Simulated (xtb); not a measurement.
# C3H4ClN (SMILES C=NC(=C)Cl) at 3 levels

Aim: a comparison of 3 runs (GFN2-xTB, GFN0-xTB, GFN1-xTB) of C3H4ClN. 

The results are computed with xtb 6.7.1.

3 further runs of the same task are left out: 3 set aside as unsound or not needed.

## 1. The system as given

The species is C3H4ClN (9 atoms), meant as a singlet with charge 0. As SMILES, `C=NC(=C)Cl`. The shape is that of a GFN2-xTB optimisation. This is one conformer, not always the lowest.

Bond lengths: C1–N2 1.261 Å, N2–C3 1.356 Å, C3–C4 1.330 Å, C3–Cl5 1.773 Å, C1–H6 1.090 Å, C1–H7 1.079 Å, C4–H8 1.075 Å, C4–H9 1.074 Å. Angles: C1–N2–C3 124.8°, N2–C3–C4 121.3°, N2–C3–Cl5 119.8°, C4–C3–Cl5 118.9°, N2–C1–H6 124.6°, N2–C1–H7 117.6°, C3–C4–H8 119.4°, C3–C4–H9 122.2°, H6–C1–H7 117.8°, H8–C4–H9 118.5°.

## 2. Energy and forces at GFN2-xTB (run 1)

struc.xyz reads:

```xyz
9

C      0.169470     1.210530     1.309280
N      0.213480     0.055180     0.806930
C     -0.095900    -0.241270    -0.479260
C     -0.020770    -1.486530    -0.939200
Cl    -0.615360     1.048160    -1.579760
H     -0.122950     2.110440     0.767830
H      0.442640     1.314360     2.348450
H      0.292250    -2.274760    -0.278890
H     -0.262860    -1.736100    -1.955380
```

Run with:

```
$ xtb struc.xyz --grad --json --gfn 2 > struc.out 2> xtb.err
```

What it wrote:

```text
* xtb version 6.7.1
[...]
          :  # basis functions                  30          :
[...]
          :  # electrons                        28          :
[...]
          :  Hamiltonian                  GFN2-xTB          :
[...]
          :  net charge                          0          :
          :  unpaired electrons                  0          :
[...]
   *** convergence criteria satisfied after 13 iterations ***
[...]
         ::                     SUMMARY                     ::
         :::::::::::::::::::::::::::::::::::::::::::::::::::::
         :: total energy             -15.879611910734 Eh    ::
         :: gradient norm              0.000460360035 Eh/a0 ::
         :: HOMO-LUMO gap              2.894346713948 eV    ::
         ::.................................................::
         :: SCC energy               -16.073853711914 Eh    ::
         :: -> isotropic ES            0.011343814102 Eh    ::
         :: -> anisotropic ES         -0.001266612046 Eh    ::
         :: -> anisotropic XC          0.014046611381 Eh    ::
         :: -> dispersion             -0.005407647267 Eh    ::
         :: repulsion energy           0.194241801181 Eh    ::
         :: add. restraining           0.000000000000 Eh    ::
         :: total charge               0.000000000000 e     ::
         :::::::::::::::::::::::::::::::::::::::::::::::::::::
[...]
        14        2.0000           -0.4001861             -10.8896 (HOMO)
        15                         -0.2938208              -7.9953 (LUMO)
[...]
          | TOTAL ENERGY              -15.879611910734 Eh   |
          | GRADIENT NORM               0.000460360035 Eh/α |
          | HOMO-LUMO GAP               2.894346713948 eV   |
           -------------------------------------------------
[...]
```

Standard error:

```text
normal termination of xtb
```

It took 0.052 s on 1 thread of Intel Xeon Platinum 8259CL at 2.50GHz (Skylake/Cascade Lake), shared host.

## 3. Energy and gradient at GFN0-xTB (run 2)

coord reads:

```
$coord
      0.320251886340      2.287570165643      2.474180620450  c
      0.403418733085      0.104275087557      1.524876701744  n
     -0.181224735352     -0.455934222088     -0.905670142488  c
     -0.039249611608     -2.809134576040     -1.774830776249  c
     -1.162861868050      1.980735334788     -2.985313742639  cl
     -0.232341827023      3.988153602455      1.450988410271  h
      0.836468371804      2.483780429163      4.437927317377  h
      0.552272459922     -4.298673399254     -0.527025718897  h
     -0.496733409119     -3.280753524963     -3.695132669571  h
$end
```

Run with:

```
$ xtb --gfn 0 --chrg 0 --grad -- coord | tee out.txt
```

What it wrote:

```text
* xtb version 6.7.1
[...]
          :  # basis functions                  34          :
[...]
          :  # electrons                        28          :
[...]
 Zeroth order Hamiltonian       ...        0 min,  0.000 sec ( 13.519%)
[...]
         ::                     SUMMARY                     ::
         :::::::::::::::::::::::::::::::::::::::::::::::::::::
         :: total energy             -15.753042056106 Eh    ::
         :: gradient norm              0.015656501501 Eh/a0 ::
         :: HOMO-LUMO gap              3.080729922416 eV    ::
         ::.................................................::
         :: H0 energy                -15.863043993885 Eh    ::
         :: repulsion energy           0.197904690702 Eh    ::
         :: electrostat energy        -0.061919904079 Eh    ::
         :: -> Gsolv                   0.000000000000 Eh    ::
         ::    -> Gsasa                0.000000000000 Eh    ::
         ::    -> Gshift               0.000000000000 Eh    ::
         :: dispersion energy         -0.002435890793 Eh    ::
         :: short-range corr.         -0.023546958051 Eh    ::
         :: add. restraining           0.000000000000 Eh    ::
         :: total charge               0.000000000000 e     ::
         :::::::::::::::::::::::::::::::::::::::::::::::::::::
[...]
        14        2.0000           -0.4181664             -11.3789 (HOMO)
        15                         -0.3049517              -8.2982 (LUMO)
[...]
          | TOTAL ENERGY              -15.753042056106 Eh   |
          | GRADIENT NORM               0.015656501501 Eh/α |
          | HOMO-LUMO GAP               3.080729922416 eV   |
           -------------------------------------------------
[...]
```

Standard error:

```text
normal termination of xtb
```

It took 0.048 s on 1 thread of Intel Xeon Platinum 8259CL at 2.50GHz (Skylake/Cascade Lake), shared host.

## 4. The energy at GFN1-xTB (run 3)

in.coord reads:

```
$coord angs
     0.1694700     1.2105300     1.3092800  C
     0.2134800     0.0551800     0.8069300  N
    -0.0959000    -0.2412700    -0.4792600  C
    -0.0207700    -1.4865300    -0.9392000  C
    -0.6153600     1.0481600    -1.5797600  Cl
    -0.1229500     2.1104400     0.7678300  H
     0.4426400     1.3143600     2.3484500  H
     0.2922500    -2.2747600    -0.2788900  H
    -0.2628600    -1.7361000    -1.9553800  H
$end
```

Run with:

```
$ xtb in.coord --gfn 1 --pop > in.out
```

What it wrote:

```text
* xtb version 6.7.1
[...]
          :  # basis functions                  34          :
[...]
          :  # electrons                        28          :
[...]
          :  Hamiltonian                  GFN1-xTB          :
[...]
          :  net charge                          0          :
          :  unpaired electrons                  0          :
[...]
   *** convergence criteria satisfied after 10 iterations ***
[...]
         ::                     SUMMARY                     ::
         :::::::::::::::::::::::::::::::::::::::::::::::::::::
         :: total energy             -15.876035846714 Eh    ::
         :: gradient norm              0.026311707168 Eh/a0 ::
         :: HOMO-LUMO gap              3.339807821647 eV    ::
         ::.................................................::
         :: SCC energy               -16.062391136360 Eh    ::
         :: -> electrostatic           0.016037916428 Eh    ::
         :: repulsion energy           0.189518215483 Eh    ::
         :: dispersion energy         -0.003162925837 Eh    ::
         :: halogen bond corr.         0.000000000000 Eh    ::
         :: add. restraining           0.000000000000 Eh    ::
         :: total charge              -0.000000000000 e     ::
         :::::::::::::::::::::::::::::::::::::::::::::::::::::
[...]
        14        2.0000           -0.4344662             -11.8224 (HOMO)
        15                         -0.3117306              -8.4826 (LUMO)
[...]
          | TOTAL ENERGY              -15.876035846714 Eh   |
          | GRADIENT NORM               0.026311707168 Eh/α |
          | HOMO-LUMO GAP               3.339807821647 eV   |
           -------------------------------------------------
[...]
```

Standard error:

```text
normal termination of xtb
```

Wall time 0.072 s (1 thread of Intel Xeon Platinum 8259CL at 2.50GHz (Skylake/Cascade Lake), shared host).

## 5. Overview of the runs

```tsv
run	level	task	energy (Eh)	dipole moment (D)	HOMO energy (eV)	LUMO energy (eV)	wall time
1	GFN2-xTB	gradient	-15.879612	0.71	-10.89	-8.00	0.052 s
2	GFN0-xTB	gradient	-15.753042	1.75	-11.38	-8.30	0.048 s
3	GFN1-xTB	energy	-15.876036	0.77	-11.82	-8.48	0.072 s
```

## 6. Outcome

| quantity | value |
| --- | --- |
| run 3: total energy | -15.87604 Eh |
| run 3: dipole moment | 0.77 D |
| run 3: HOMO energy | -11.82 eV |
| run 3: LUMO energy | -8.48 eV |
| run 3: HOMO–LUMO gap | 3.34 eV |
| run 3: dispersion energy | -8.30 kJ/mol |

In words: The dipole moment (its size) runs from 0.71 D (GFN2-xTB) to 1.75 D (GFN0-xTB). The HOMO–LUMO gap runs from 2.89 eV (GFN2-xTB) to 3.34 eV (GFN1-xTB). Force-field and semi-empirical energies have zeros of their own, so their totals don't compare. All runs together took 0.17 s, the longest 0.072 s.
